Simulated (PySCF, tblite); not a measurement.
# C3H2ClNO: diradical character, part 3 of 4

tblite 0.8.0 and PySCF 2.14.0. Atoms count from 0. Earlier steps stand in the parts before.

## 10. Diradical character (C₃H₂ClNO (triplet)): CASSCF and SC-NEVPT2/cc-pVDZ (2,2) in water, geometry of multiplicity 1

Job settings and geometry (Å):

```
{"job": {"kind": "cas", "basis": "cc-pVDZ", "active": "natural", "max": 8, "x2c": false, "solvent": "water"}, "charge": 0, "high_spin_multiplicity": 3}
Cl     0.227896     2.635997     0.414001
C     -0.146517     0.985935     0.214924
C      0.752127    -0.050742    -0.162740
C     -0.060704    -1.140525    -0.168784
O     -1.301888    -0.788890     0.168534
N     -1.362421     0.547797     0.410904
H      1.812118     0.024750    -0.385234
H      0.097403    -2.195596    -0.385136
```

With the program's defaults for keys left out, this is: CASSCF and SC-NEVPT2/cc-pVDZ spin states, IEF-PCM water.

The program printed:

```text
start orbitals: natural orbitals of the high-spin HF determinant (converged)
active space: 2 electrons in 2 orbitals, 25 closed; orbitals optimised for multiplicities 3 1
macro   0  E = -703.4502764824  dE =  0.000e+00  |g| = 1.964e-01
macro   1  E = -703.4583236325  dE = -8.047e-03  |g| = 9.274e-02
macro   2  E = -703.4612986180  dE = -2.975e-03  |g| = 5.179e-02
macro   3  E = -703.4617423078  dE = -4.437e-04  |g| = 2.498e-02
macro   4  E = -703.4619194381  dE = -1.771e-04  |g| = 1.457e-02
macro   5  E = -703.4620547904  dE = -1.354e-04  |g| = 1.405e-02
macro   6  E = -703.4622765378  dE = -2.217e-04  |g| = 2.106e-02
macro   7  E = -703.4625829157  dE = -3.064e-04  |g| = 2.593e-02
macro   8  E = -703.4629557115  dE = -3.728e-04  |g| = 2.481e-02
macro   9  E = -703.4629678697  dE = -1.216e-05  |g| = 4.214e-02
macro  10  E = -703.4634059868  dE = -4.381e-04  |g| = 1.904e-02
macro  11  E = -703.4635807537  dE = -1.748e-04  |g| = 1.442e-02
macro  12  E = -703.4635604158  step rejected
macro  13  E = -703.4636970020  dE = -1.162e-04  |g| = 1.135e-02
macro  14  E = -703.4637577919  dE = -6.079e-05  |g| = 6.313e-03
macro  15  E = -703.4637740184  dE = -1.623e-05  |g| = 4.450e-03
macro  16  E = -703.4637772731  dE = -3.255e-06  |g| = 1.410e-03
macro  17  E = -703.4637779478  dE = -6.747e-07  |g| = 6.561e-04
macro  18  E = -703.4637780340  dE = -8.621e-08  |g| = 3.656e-04
macro  19  E = -703.4637780598  dE = -2.581e-08  |g| = 1.339e-04
CASSCF converged, mean energy = -703.4637780598
2S+1 = 3  root 0  E(CAS) = -703.37740213  E(NEVPT2) = -704.20682817  occupations 1.000 1.000
2S+1 = 1  root 0  E(CAS) = -703.55015399  E(NEVPT2) = -704.39676516  occupations 1.919 0.081
2S+1 = 1  root 1  E(CAS) = -703.14752746  E(NEVPT2) = -704.13619380  occupations 1.346 0.654
2S+1 = 1  root 2  E(CAS) = -702.93516108  E(NEVPT2) = -703.94947173  occupations 1.943 0.057
D(spin-spin) = -0.3217 cm-1, E/D = 0.014
D(spin-orbit) = 0.0000 cm-1, D(total) = -0.3217 cm-1, E/D = 0.014
```

Run time: 7.5 s. Hardware: 1 thread of Arm Neoverse N1, shared host; peak memory 0.54 GiB.

The solvent's field is frozen at that of the high-spin determinant; only differences between these total energies have meaning.

From this job:

| quantity | value |
| --- | --- |
| low less high spin (NEVPT2) | -119.2 kcal/mol |
| diradical index y0 | 0.08 |
| zero-field D | -0.322 cm⁻¹ |

## 11. Diradical character (C3H2ClNO (triplet)): CASSCF and SC-NEVPT2/def2-SVP (2,2), geometry of multiplicity 1

Settings changed since step 10:

```diff
@@ -1,2 +1,2 @@
-{"job": {"kind": "cas", "basis": "cc-pVDZ", "active": "natural", "max": 8, "x2c": false, "solvent": "water"}, "charge": 0, "high_spin_multiplicity": 3}
+{"job": {"kind": "cas", "basis": "def2-SVP", "active": "magnetic", "max_cycle": 3}, "charge": 0, "high_spin_multiplicity": 3}
 Cl     0.227896     2.635997     0.414001
```

With the program's defaults for keys left out, this is: CASSCF and SC-NEVPT2/def2-SVP spin states, gas phase.

The program printed:

```text
start orbitals: natural orbitals of the high-spin HF determinant (converged)
active space: 2 electrons in 2 orbitals, 25 closed; orbitals optimised for multiplicities 3 1
macro   0  E = -703.0785998147  dE =  0.000e+00  |g| = 1.984e-01
macro   1  E = -703.0870148607  dE = -8.415e-03  |g| = 9.531e-02
macro   2  E = -703.0902612925  dE = -3.246e-03  |g| = 5.374e-02
macro   3  E = -703.0907607624  dE = -4.995e-04  |g| = 2.592e-02
CASSCF not converged, mean energy = -703.0907607624
2S+1 = 3  root 0  E(CAS) = -703.01135583  E(NEVPT2) = -703.84822667  occupations 1.000 1.000
2S+1 = 1  root 0  E(CAS) = -703.17016569  E(NEVPT2) = -704.02554473  occupations 1.917 0.083
2S+1 = 1  root 1  E(CAS) = -702.79303237  E(NEVPT2) = -703.80991739  occupations 1.295 0.705
2S+1 = 1  root 2  E(CAS) = -702.60173077  E(NEVPT2) = -702.90770033  occupations 1.935 0.065
```

Wall time 4.8 s (1 thread of Arm Neoverse N1, shared host); peak memory 0.41 GiB.

What is wrong: the input is at fault (too few CASSCF cycles), so numbers printed on the way are no properties; the log names what stopped the run.

## 12. Diradical character (C₃H₂ClNO (triplet)): CASSCF and SC-NEVPT2/def2-SVP (4,4), geometry of multiplicity 3

Job settings and geometry (Å):

```
{"job": {"kind": "cas", "basis": "def2-SVP", "active": "natural", "max": 4}, "charge": 0, "high_spin_multiplicity": 3}
Cl     0.223151     2.650122     0.413464
C     -0.057808     1.005830     0.197280
C      0.761698    -0.015034    -0.163324
C     -0.050966    -1.161469    -0.171993
O     -1.367526    -0.816072     0.192236
N     -1.439205     0.530944     0.429880
H      1.821978     0.034126    -0.397148
H      0.126692    -2.209721    -0.393926
```

Level: CASSCF and SC-NEVPT2/def2-SVP spin states, gas phase.

The program printed:

```text
start orbitals: natural orbitals of the high-spin HF determinant (converged)
active space: 4 electrons in 4 orbitals, 24 closed; orbitals optimised for multiplicities 3 1
macro   0  E = -703.1230225191  dE =  0.000e+00  |g| = 1.273e-01
macro   1  E = -703.1261318845  dE = -3.109e-03  |g| = 4.176e-02
macro   2  E = -703.1264428346  dE = -3.110e-04  |g| = 2.531e-02
macro   3  E = -703.1264825527  dE = -3.972e-05  |g| = 6.793e-03
macro   4  E = -703.1264871081  dE = -4.555e-06  |g| = 1.873e-03
macro   5  E = -703.1264879217  dE = -8.137e-07  |g| = 5.835e-04
macro   6  E = -703.1264879947  dE = -7.294e-08  |g| = 2.031e-04
CASSCF converged, mean energy = -703.1264879947
2S+1 = 3  root 0  E(CAS) = -703.08082627  E(NEVPT2) = -703.87659726  occupations 1.899 1.025 0.976 0.100
2S+1 = 3  root 1  E(CAS) = -702.97546392  E(NEVPT2) = -703.78583034  occupations 1.464 1.362 0.677 0.496
2S+1 = 1  root 0  E(CAS) = -703.17214972  E(NEVPT2) = -703.99481702  occupations 1.932 1.803 0.197 0.068
2S+1 = 1  root 1  E(CAS) = -702.96092275  E(NEVPT2) = -703.76606597  occupations 1.417 1.197 0.902 0.484
2S+1 = 1  root 2  E(CAS) = -702.83395822  E(NEVPT2) = -703.80249688  occupations 1.964 1.317 0.688 0.030
D(spin-spin) = -0.1302 cm-1, E/D = 0.307
D(spin-orbit) = -0.0000 cm-1, D(total) = -0.1302 cm-1, E/D = 0.307
```

It took 6 s on 1 thread of Arm Neoverse N1, shared host; peak memory 0.41 GiB.

From this job:

| quantity | value |
| --- | --- |
| J (CASSCF) | -10022 cm⁻¹ |
| J (NEVPT2) | -12973 cm⁻¹ |
| low less high spin (NEVPT2) | -74.2 kcal/mol |
| diradical index y0 | 0.20 |
| zero-field D | -0.130 cm⁻¹ |

## 13. Diradical character (C3H2ClNO (triplet)): CASSCF and SC-NEVPT2/def2-SVP (2,2), geometry of multiplicity 3

Settings changed since step 12:

```diff
@@ -1,2 +1,2 @@
-{"job": {"kind": "cas", "basis": "def2-SVP", "active": "natural", "max": 4}, "charge": 0, "high_spin_multiplicity": 3}
+{"job": {"kind": "cas", "basis": "def2-SVP", "active": "magnetic"}, "charge": 0, "high_spin_multiplicity": 3}
 Cl     0.223151     2.650122     0.413464
```

With the program's defaults for keys left out, this is: CASSCF and SC-NEVPT2/def2-SVP spin states, gas phase.

The program printed:

```text
start orbitals: natural orbitals of the high-spin HF determinant (converged)
active space: 2 electrons in 2 orbitals, 25 closed; orbitals optimised for multiplicities 3 1
macro   0  E = -703.0835294199  dE =  0.000e+00  |g| = 1.633e-01
macro   1  E = -703.0889385458  dE = -5.409e-03  |g| = 6.486e-02
macro   2  E = -703.0897834160  dE = -8.449e-04  |g| = 4.017e-02
macro   3  E = -703.0899248333  dE = -1.414e-04  |g| = 1.232e-02
macro   4  E = -703.0899714899  dE = -4.666e-05  |g| = 8.735e-03
macro   5  E = -703.0900258427  dE = -5.435e-05  |g| = 7.944e-03
macro   6  E = -703.0900566671  dE = -3.082e-05  |g| = 6.507e-03
macro   7  E = -703.0900795518  dE = -2.288e-05  |g| = 4.905e-03
macro   8  E = -703.0900885093  dE = -8.957e-06  |g| = 2.795e-03
macro   9  E = -703.0900915656  dE = -3.056e-06  |g| = 1.677e-03
macro  10  E = -703.0900921417  dE = -5.762e-07  |g| = 6.438e-04
macro  11  E = -703.0900922223  dE = -8.053e-08  |g| = 1.999e-04
CASSCF converged, mean energy = -703.0900922223
2S+1 = 3  root 0  E(CAS) = -703.04308251  E(NEVPT2) = -703.87812113  occupations 1.000 1.000
2S+1 = 1  root 0  E(CAS) = -703.13710194  E(NEVPT2) = -703.99582323  occupations 1.822 0.178
2S+1 = 1  root 1  E(CAS) = -702.78400926  E(NEVPT2) = -703.84090669  occupations 1.463 0.537
2S+1 = 1  root 2  E(CAS) = -702.65689286  E(NEVPT2) = -703.80195361  occupations 1.890 0.110
D(spin-spin) = -0.1036 cm-1, E/D = 0.319
D(spin-orbit) = 0.0000 cm-1, D(total) = -0.1036 cm-1, E/D = 0.319
```

Run time: 3.3 s. Hardware: 1 thread of Arm Neoverse N1, shared host; peak memory 0.41 GiB.

From this job:

| quantity | value |
| --- | --- |
| J (CASSCF) | -10317 cm⁻¹ |
| J (NEVPT2) | -12916 cm⁻¹ |
| low less high spin (NEVPT2) | -73.9 kcal/mol |
| diradical index y0 | 0.18 |
| zero-field D | -0.104 cm⁻¹ |

## 14. Diradical character (C₃H₂ClNO (triplet)): HF/def2-SVP, geometry of multiplicity 3

Settings changed since step 13:

```diff
@@ -1,2 +1,2 @@
-{"job": {"kind": "cas", "basis": "def2-SVP", "active": "magnetic"}, "charge": 0, "high_spin_multiplicity": 3}
+{"job": {"kind": "bs", "xc": "HF", "basis": "def2-SVP", "rks": true, "grid": 1}, "charge": 0, "high_spin_multiplicity": 3}
 Cl     0.223151     2.650122     0.413464
```

With the program's defaults for keys left out, this is: HF/def2-SVP high-spin, broken-symmetry and restricted single points, gas phase.

The program printed:

```text
high-spin state, multiplicity 3
final grid: 78320 points
cycle   1  E = -702.9080229061  dE =  1.404e+00  |g| = 4.884e-01  |ddm| = 2.468e+00
cycle   2  E = -703.0221796659  dE = -1.142e-01  |g| = 2.607e-01  |ddm| = 7.149e-01
cycle   3  E = -703.0561860303  dE = -3.401e-02  |g| = 8.112e-02  |ddm| = 3.071e-01
cycle   4  E = -703.0631336409  dE = -6.948e-03  |g| = 3.681e-02  |ddm| = 1.336e-01
cycle   5  E = -703.0655034170  dE = -2.370e-03  |g| = 2.247e-02  |ddm| = 6.979e-02
cycle   6  E = -703.0672053063  dE = -1.702e-03  |g| = 1.598e-02  |ddm| = 7.127e-02
cycle   7  E = -703.0684614214  dE = -1.256e-03  |g| = 1.163e-02  |ddm| = 7.144e-02
cycle   8  E = -703.0694028989  dE = -9.415e-04  |g| = 6.660e-03  |ddm| = 8.046e-02
cycle   9  E = -703.0696991341  dE = -2.962e-04  |g| = 2.725e-03  |ddm| = 5.460e-02
cycle  10  E = -703.0697255022  dE = -2.637e-05  |g| = 1.389e-03  |ddm| = 1.256e-02
cycle  11  E = -703.0697318369  dE = -6.335e-06  |g| = 6.429e-04  |ddm| = 7.707e-03
cycle  12  E = -703.0697326343  dE = -7.974e-07  |g| = 3.075e-04  |ddm| = 2.798e-03
cycle  13  E = -703.0697328255  dE = -1.912e-07  |g| = 1.523e-04  |ddm| = 9.348e-04
cycle  14  E = -703.0697328659  dE = -4.039e-08  |g| = 7.548e-05  |ddm| = 4.221e-04
cycle  15  E = -703.0697328733  dE = -7.376e-09  |g| = 3.687e-05  |ddm| = 1.563e-04
converged SCF energy = -703.0697328733

broken-symmetry state, M_S = 0, start: spins of the second site flipped
final grid: 37104 points
cycle   1  E = -703.1028164112  dE = -6.397e-02  |g| = 8.477e-02  |ddm| = 3.541e-01
cycle   2  E = -703.1184556437  dE = -1.564e-02  |g| = 4.933e-02  |ddm| = 1.710e-01
cycle   3  E = -703.1261099434  dE = -7.654e-03  |g| = 2.861e-02  |ddm| = 1.580e-01
cycle   4  E = -703.1278055043  dE = -1.696e-03  |g| = 1.453e-02  |ddm| = 7.284e-02
cycle   5  E = -703.1283485757  dE = -5.431e-04  |g| = 3.629e-03  |ddm| = 6.035e-02
cycle   6  E = -703.1283699733  dE = -2.140e-05  |g| = 2.111e-03  |ddm| = 7.555e-03
cycle   7  E = -703.1283793017  dE = -9.328e-06  |g| = 1.119e-03  |ddm| = 5.357e-03
cycle   8  E = -703.1283828036  dE = -3.502e-06  |g| = 5.398e-04  |ddm| = 3.815e-03
cycle   9  E = -703.1283835953  dE = -7.918e-07  |g| = 2.726e-04  |ddm| = 1.763e-03
cycle  10  E = -703.1283838410  dE = -2.457e-07  |g| = 1.613e-04  |ddm| = 9.565e-04
cycle  11  E = -703.1283839594  dE = -1.184e-07  |g| = 8.785e-05  |ddm| = 7.855e-04
cycle  12  E = -703.1283839876  dE = -2.811e-08  |g| = 4.560e-05  |ddm| = 3.769e-04
cycle  13  E = -703.1283839946  dE = -7.071e-09  |g| = 2.857e-05  |ddm| = 1.773e-04
converged SCF energy = -703.1283839946

<S^2> high spin = 2.2038, broken symmetry = 0.7486
E(HS) - E(BS) = 12872.43 cm-1
J_noodleman = -12872.43 cm-1
J_unprojected = -6436.22 cm-1
J_yamaguchi = -8846.04 cm-1

restricted closed-shell singlet
final grid: 37104 points
cycle   1  E = -703.0357089704  dE = -2.506e-02  |g| = 5.649e-01  |ddm| = 1.063e+00
cycle   2  E = -703.0489189799  dE = -1.321e-02  |g| = 5.093e-01  |ddm| = 1.045e+00
cycle   3  E = -703.1098598219  dE = -6.094e-02  |g| = 3.409e-02  |ddm| = 4.592e-01
cycle   4  E = -703.1107670824  dE = -9.073e-04  |g| = 2.072e-02  |ddm| = 8.008e-02
cycle   5  E = -703.1109895252  dE = -2.224e-04  |g| = 1.186e-02  |ddm| = 3.525e-02
cycle   6  E = -703.1111084429  dE = -1.189e-04  |g| = 4.163e-03  |ddm| = 3.447e-02
cycle   7  E = -703.1111287669  dE = -2.032e-05  |g| = 2.097e-03  |ddm| = 1.308e-02
cycle   8  E = -703.1111333413  dE = -4.574e-06  |g| = 7.810e-04  |ddm| = 6.717e-03
cycle   9  E = -703.1111339363  dE = -5.950e-07  |g| = 1.646e-04  |ddm| = 3.034e-03
cycle  10  E = -703.1111339506  dE = -1.436e-08  |g| = 5.126e-05  |ddm| = 3.964e-04
cycle  11  E = -703.1111339523  dE = -1.672e-09  |g| = 2.332e-05  |ddm| = 1.071e-04
converged SCF energy = -703.1111339523
```

It took 3.4 s on 1 thread of Arm Neoverse N1, shared host; peak memory 0.41 GiB.

The high-spin determinant is itself spin-contaminated (⟨S²⟩ 2.20 against 2.00), which the projection doesn't allow for.

In short:

| quantity | value |
| --- | --- |
| J (Yamaguchi) | -8846 cm⁻¹ |
| low less high spin, projected | -55.7 kcal/mol |
| closed shell less high spin (no spin gap: the broken-symmetry state lies far lower) | -26.0 kcal/mol |

## 15. Diradical character (C₃H₂ClNO (triplet)): M06-2X/def2-SVP, geometry of multiplicity 3

Settings changed since step 14:

```diff
@@ -1,2 +1,2 @@
-{"job": {"kind": "bs", "xc": "HF", "basis": "def2-SVP", "rks": true, "grid": 1}, "charge": 0, "high_spin_multiplicity": 3}
+{"job": {"kind": "bs", "xc": "M06-2X", "basis": "def2-SVP", "rks": true, "grid": 2}, "charge": 0, "high_spin_multiplicity": 3}
 Cl     0.223151     2.650122     0.413464
```

Method: M06-2X/def2-SVP high-spin, broken-symmetry and restricted single points, gas phase.

The program printed:

```text
high-spin state, multiplicity 3
final grid: 78320 points
cycle   1  E = -705.0398668369  dE = -2.589e-02  |g| = 6.590e-02  |ddm| = 4.160e-01
cycle   2  E = -705.0433338385  dE = -3.467e-03  |g| = 5.679e-02  |ddm| = 1.484e-01
cycle   3  E = -705.0452466551  dE = -1.913e-03  |g| = 2.321e-02  |ddm| = 6.655e-02
cycle   4  E = -705.0460765427  dE = -8.299e-04  |g| = 1.200e-02  |ddm| = 5.658e-02
cycle   5  E = -705.0463633150  dE = -2.868e-04  |g| = 4.911e-03  |ddm| = 3.561e-02
cycle   6  E = -705.0464332634  dE = -6.995e-05  |g| = 3.058e-03  |ddm| = 1.902e-02
cycle   7  E = -705.0464761648  dE = -4.290e-05  |g| = 1.687e-03  |ddm| = 1.674e-02
cycle   8  E = -705.0464947138  dE = -1.855e-05  |g| = 1.095e-03  |ddm| = 1.201e-02
cycle   9  E = -705.0465038394  dE = -9.126e-06  |g| = 4.376e-04  |ddm| = 1.168e-02
cycle  10  E = -705.0465046754  dE = -8.360e-07  |g| = 2.393e-04  |ddm| = 3.270e-03
cycle  11  E = -705.0465048054  dE = -1.300e-07  |g| = 1.245e-04  |ddm| = 1.074e-03
cycle  12  E = -705.0465048314  dE = -2.593e-08  |g| = 3.449e-05  |ddm| = 3.917e-04
cycle  13  E = -705.0465048354  dE = -4.079e-09  |g| = 2.317e-05  |ddm| = 1.600e-04
converged SCF energy = -705.0465048354

broken-symmetry state, M_S = 0, start: spins of the second site flipped
final grid: 78320 points
cycle   1  E = -705.1177815654  dE = -7.830e-02  |g| = 8.277e-02  |ddm| = 5.418e-01
cycle   2  E = -705.1364618098  dE = -1.868e-02  |g| = 7.255e-02  |ddm| = 2.535e-01
cycle   3  E = -705.1425136427  dE = -6.052e-03  |g| = 4.520e-02  |ddm| = 1.026e-01
cycle   4  E = -705.1515219974  dE = -9.008e-03  |g| = 2.317e-02  |ddm| = 2.264e-01
cycle   5  E = -705.1534430403  dE = -1.921e-03  |g| = 1.686e-02  |ddm| = 7.953e-02
cycle   6  E = -705.1551734444  dE = -1.730e-03  |g| = 1.008e-02  |ddm| = 1.054e-01
cycle   7  E = -705.1558396557  dE = -6.662e-04  |g| = 6.213e-03  |ddm| = 8.075e-02
cycle   8  E = -705.1559551202  dE = -1.155e-04  |g| = 3.929e-03  |ddm| = 3.169e-02
cycle   9  E = -705.1559865648  dE = -3.144e-05  |g| = 1.779e-03  |ddm| = 1.694e-02
cycle  10  E = -705.1559921609  dE = -5.596e-06  |g| = 4.746e-04  |ddm| = 7.832e-03
cycle  11  E = -705.1559927518  dE = -5.909e-07  |g| = 2.211e-04  |ddm| = 2.203e-03
cycle  12  E = -705.1559928063  dE = -5.452e-08  |g| = 1.684e-04  |ddm| = 4.440e-04
cycle  13  E = -705.1559928367  dE = -3.037e-08  |g| = 6.382e-05  |ddm| = 4.202e-04
cycle  14  E = -705.1559928401  dE = -3.401e-09  |g| = 3.294e-05  |ddm| = 1.451e-04
converged SCF energy = -705.1559928401

<S^2> high spin = 2.0226, broken symmetry = 0.0000
E(HS) - E(BS) = 24029.84 cm-1
J_noodleman = -24029.84 cm-1
J_unprojected = -12014.92 cm-1
J_yamaguchi = -11880.62 cm-1

restricted closed-shell singlet
final grid: 78320 points
cycle   1  E = -705.0170435946  dE =  8.696e-02  |g| = 7.596e-01  |ddm| = 1.080e+00
cycle   2  E = -704.7294936910  dE =  2.875e-01  |g| = 1.360e+00  |ddm| = 1.840e+00
cycle   3  E = -705.1550240015  dE = -4.255e-01  |g| = 5.485e-02  |ddm| = 1.106e+00
cycle   4  E = -705.1554499531  dE = -4.260e-04  |g| = 4.832e-02  |ddm| = 8.373e-02
cycle   5  E = -705.1559536756  dE = -5.037e-04  |g| = 1.077e-02  |ddm| = 4.405e-02
cycle   6  E = -705.1559865959  dE = -3.292e-05  |g| = 4.094e-03  |ddm| = 1.323e-02
cycle   7  E = -705.1559921770  dE = -5.581e-06  |g| = 1.233e-03  |ddm| = 6.162e-03
cycle   8  E = -705.1559927958  dE = -6.188e-07  |g| = 3.401e-04  |ddm| = 2.330e-03
cycle   9  E = -705.1559928341  dE = -3.827e-08  |g| = 1.419e-04  |ddm| = 5.344e-04
cycle  10  E = -705.1559928406  dE = -6.485e-09  |g| = 6.289e-05  |ddm| = 1.919e-04
converged SCF energy = -705.1559928406
```

It took 47 s on 1 thread of Arm Neoverse N1, shared host; peak memory 0.49 GiB.

The broken-symmetry state collapsed to a closed shell, so its J has no meaning.

From this job:

| quantity | value |
| --- | --- |
| closed shell less high spin | -68.7 kcal/mol |

(Continued in part 4 of 4.)
